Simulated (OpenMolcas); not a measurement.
**C5H12S (ethyl propyl sulfide) at CCSD(T)/ANO-S-VDZ**

Aim: the vertical electron affinity of C5H12S (ethyl propyl sulfide) at CCSD(T)/ANO-S-VDZ, from 2 runs. 

Program for the calculation: OpenMolcas 26.06.

1 further run of the same task is left out (it didn't finish).

### Step 1. The molecule

The species is C5H12S (18 atoms), meant as a singlet with charge 0. As SMILES, `CCCSCC`. Geometry: relaxed at GFN2-xTB. This is one conformer, not always the lowest.

Some bond lengths: C1–C2 1.524 Å, C2–C3 1.521 Å, C3–S4 1.824 Å, S4–C5 1.827 Å, C5–C6 1.517 Å, C1–H7 1.088 Å, C1–H8 1.088 Å, C1–H9 1.087 Å, C2–H10 1.092 Å, C2–H11 1.093 Å, C3–H12 1.090 Å, C3–H13 1.090 Å, C5–H14 1.089 Å, C5–H15 1.089 Å, C6–H16 1.088 Å, C6–H17 1.088 Å. Some angles: C1–C2–C3 111.2°, C2–C3–S4 112.7°, C3–S4–C5 101.3°, S4–C5–C6 112.6°, C1–C2–H10 109.9°, C1–C2–H11 109.3°, C3–C2–H10 108.9°, C3–C2–H11 109.8°, C2–C1–H7 110.5°, C2–C1–H8 110.6°.

### Step 2. The energy at CCSD(T)/ANO-S-VDZ

Input file coord.xyz:

```xyz
18

C     -1.621480     2.222970     0.372960
C     -0.690530     1.149290     0.923730
C      0.492020     0.919540    -0.004120
S      1.670280    -0.311180     0.648360
C      0.828650    -1.874620     0.217350
C      1.001940    -2.246710    -1.242750
H     -1.091550     3.166860     0.264620
H     -2.007480     1.932440    -0.602280
H     -2.462910     2.375260     1.044500
H     -0.317170     1.449250     1.904740
H     -1.247390     0.217950     1.050900
H      0.169150     0.587130    -0.990500
H      1.074960     1.833450    -0.115230
H     -0.221860    -1.772470     0.486150
H      1.287300    -2.621550     0.863470
H      0.555970    -1.497400    -1.893480
H      0.521460    -3.202730    -1.442450
H      2.058630    -2.327490    -1.485970
```

Input file job.inp:

```
&GATEWAY
 COORD=coord.xyz
 BASIS=ANO-S-VDZ
 GROUP=NoSym

&SEWARD

&SCF
 PRORBITALS=0

&RASSCF
 FILEORB=$Project.ScfOrb
 SPIN=1
 NACTEL=0 0 0
 INACTIVE=29
 RAS2=0
 OUTORBITALS=Canonical
 ORBLISTING=Nothing

&MOTRA
 JOBIPH
 FROZEN=10

&CCSDT
 CCT
 TRIPLES=2
 ITERATIONS=50
 EXTRAPOLATION=5 4
```

Started as:

```sh
$ export MOLCAS_MEM=1860
$ pymolcas job.inp > job.log
```

The program printed, cut to the lines that bear on the results:

```text
--- Start Module: gateway ---
[...]
--- Stop Module: gateway /rc=_RC_ALL_IS_WELL_ ---
[...]
      Basis functions           82
[...]
       Convergence after  11 Iterations
[...]
::    Total SCF energy                               -593.7515586155
[...]
      Total spin, S                                     0.0000000000
[...]
      Number of active orbitals                  0
[...]
      Spin quantum number                      0.0
[...]
      Active orbitals                            0
[...]
      Number of CSFs                             1
[...]
      Number of root(s) required                 1
[...]
      Convergence after  4 iterations
[...]
      Natural orbitals and occupation numbers for root  1
      ************************************************************************************************************************
      *                                                    Final results                                                     *
      ************************************************************************************************************************
[...]
::    RASSCF root number  1 Total energy:   -593.75155862
[...]
      Total electronic charge=   58.000000
      Total            charge=   -0.000000
[...]
      Dipole Moment (debye):
      Origin of the operator (angstrom)=    0.4981   -0.0746    0.2211
                   X= -2.0997E+00               Y= -3.0651E-01               Z= -9.8328E-01           Total=  2.3387E+00
      Quadrupole Moment (debye*angstrom):
[...]
--- Start Module: motra ---
[...]
      *** WARNING: Default frozen orbitals is overwritten by user input.
      *** Default values:  10
[...]
--- Stop Module: motra /rc=_RC_ALL_IS_WELL_ ---
--- Start Module: ccsdt ---
[...]
      Convergence after                    14  Iterations
      Total energy (diff) :    -594.29666239      -0.00000004
[...]
 METHOD                       : CCSD+T(CCSD)+<T3(1)WT1> = CCSD(T)
[...]
       CCSD     =      -594.2966623877392
[...]
--- Stop Module: ccsdt /rc=_RC_ALL_IS_WELL_ ---
[...]
```

It took 90 s on 1 thread of Arm Neoverse V1, shared host; peak memory 0.46 GiB.

### Step 3. The doublet anion

coord.xyz is that of step 2.

Input file job.input:

```
* C5H12S CCSD(T)
>>> EXPORT MOLCAS_PRINT=2
&gateway
coord=coord.xyz
basis=ANO-S-VDZ
group=NoSym
&seward
&scf
uhf
charge=-1
spin=2
prorbitals=0
&rasscf
fileorb=$Project.UnaOrb
spin=2
nactel=1 0 0
inactive=29
ras2=1
outorbitals=Canonical
orblisting=Nothing
&motra
jobiph
frozen=10
&ccsdt
cct
triples=3
iterations=50
extrapolation=5 4
```

Started as:

```sh
$ export MOLCAS_MEM=1860
$ pymolcas job.input > job.log
```

The program printed, cut to the lines that bear on the results:

```text
--- Start Module: gateway ---
[...]
--- Stop Module: gateway /rc=_RC_ALL_IS_WELL_ ---
[...]
      Basis functions           82
[...]
       Convergence after  22 Iterations
[...]
::    Total SCF energy                               -593.6433345197
[...]
      Total spin, S                                     0.5005694240
[...]
      Number of active orbitals                  1
[...]
      Spin quantum number                      0.5
[...]
      Active orbitals                            1
[...]
      Number of CSFs                             1
[...]
      Number of root(s) required                 1
[...]
      Convergence after 15 iterations
[...]
      printout of CI-coefficients larger than  0.05 for root  1
      energy=    -593.642997
      conf/sym  1     Coeff  Weight
             1  u   1.00000 1.00000
      Natural orbitals and occupation numbers for root  1
      sym 1:   1.000000
      ************************************************************************************************************************
      *                                                    Final results                                                     *
[...]
::    RASSCF root number  1 Total energy:   -593.64299718
[...]
      Total electronic charge=   59.000000
      Total            charge=   -1.000000
[...]
      Dipole Moment (debye):
      Origin of the operator (angstrom)=    0.4981   -0.0746    0.2211
                   X=  3.6132E+00               Y= -2.3712E+00               Z=  9.7856E-01           Total=  4.4312E+00
      Center of Charge (angstrom)
[...]
--- Start Module: motra ---
[...]
      *** WARNING: Default frozen orbitals is overwritten by user input.
      *** Default values:  10
[...]
--- Stop Module: motra /rc=_RC_ALL_IS_WELL_ ---
--- Start Module: ccsdt ---
[...]
      Convergence after                    14  Iterations
      Total energy (diff) :    -594.20652196      -0.00000007
[...]
 METHOD                       : CCSD+T(CCSD)+<T3(1)WT1>+<T3(1)UT2> = CCSD(T)
[...]
       CCSD     =      -594.2065219647197
[...]
--- Stop Module: ccsdt /rc=_RC_ALL_IS_WELL_ ---
[...]
```

Wall time 1.7 min (1 thread of Arm Neoverse V1, shared host); peak memory 0.46 GiB.

### Step 4. Summary of results

Level: CCSD(T)/ANO-S-VDZ, 10 core orbitals frozen.

| quantity | value |
| --- | --- |
| singlet C5H12S: total energy | -594.30790 Eh |
| singlet C5H12S: dipole moment (mean-field density) | 2.34 D |
| singlet C5H12S: HOMO energy (Hartree–Fock orbitals) | -9.19 eV |
| singlet C5H12S: LUMO energy (Hartree–Fock orbitals) | 3.05 eV |
| singlet C5H12S: HOMO–LUMO gap (Hartree–Fock orbitals) | 12.23 eV |
| singlet C5H12S: correlation energy (10 core orbitals frozen) | -556.3 mEh |
| singlet C5H12S: (T) correction | -11.24 mEh |
| doublet anion: total energy | -594.21965 Eh |
| doublet anion: (T) correction | -13.12 mEh |
| vertical electron affinity (to the doublet anion) | -2.402 eV |

What this shows: The anion lies 2.40 eV (55 kcal/mol) above the neutral: the electron isn't bound at this level, and such a value depends on the basis. Without diffuse functions anions come out too high. Mulliken charges (singlet C5H12S) of the mean-field density run from -0.56 on C3 to +0.24 on H13. The triples (singlet C5H12S) make up 2.0 % of the correlation energy.
